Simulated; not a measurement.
Input file:

```yaml
crystal:
  periodic: [false, false, false]
  atoms:
    - {symbol: Si, position_ang: [0.004053, 0.000000, 0.532729]}
    - {symbol: O, position_ang: [-0.021964, 0.000002, -1.124355]}
    - {symbol: H, position_ang: [1.476262, -0.000114, 0.783135]}
    - {symbol: H, position_ang: [-0.620188, 1.217950, 1.110025]}
    - {symbol: H, position_ang: [-0.620376, -1.217854, 1.110025]}
basis:
  gaussian: {orbitals: "6-31G*"}
magnetization: {spin_polarized: false, initial_magnetization: 3}
correlation: {method: sc_nevpt2, electrons: all, active_space: {window: {electrons: 3, orbitals: 10}}}
accuracy: high
```

```sh
$ dft run in.yaml --threads 1 --pin off --events-out ev --progress --plain --max-ram 2393MiB
```

(1) Roughly how long does this take on 1 thread of Arm Neoverse V2, shared host, and how much host memory?

```
802 factors; integrals over basis functions are off by at most 3.9e-9 eV
mean field evaluation 1: about -9931.3558 eV, gradient 3.2e1 eV
mean field evaluation 2: about -9931.4083 eV, gradient 3.2e1 eV
mean field evaluation 4: about -9936.4946 eV, gradient 9.7e0 eV
mean field evaluation 8: about -9937.9912 eV, gradient 3.7e0 eV
mean field evaluation 16: about -9938.2868 eV, gradient 2.3e-3 eV
mean field evaluation 32: about -9937.9453 eV, gradient 2.5e0 eV
mean field evaluation 64: about -9935.9702 eV, gradient 6.2e-7 eV
mean field evaluation 96: about -9938.2684 eV, gradient 7.0e-1 eV
mean field evaluation 128: about -9936.2403 eV, gradient 4.4e0 eV
mean field evaluation 160: about -9934.5106 eV, gradient 1.8e1 eV
mean field evaluation 192: about -9934.0470 eV, gradient 8.0e-1 eV
mean field evaluation 224: about -9926.2945 eV, gradient 5.9e1 eV
mean field -9938.28684539 eV, -365.2253051555 hartree, gradient 4.2e-8 eV, S^2 3.750000; 8 other end points of the search recorded, 0 dependent functions left out
reference -9938.28684539 eV, -365.2253051555 hartree; 14, 11 occupied and 26, 29 virtual orbitals, 802 factors
state -9938.55475702 eV, -365.2351507263 hartree
state -9938.55475702 eV, -365.2351507263 hartree; corrected -9943.71621796 eV, -365.4248309171 hartree
Total energy: -9943.71621796 eV, -365.4248309171 hartree
```

Answers

(1) 15 s wall and 0.18 GiB.
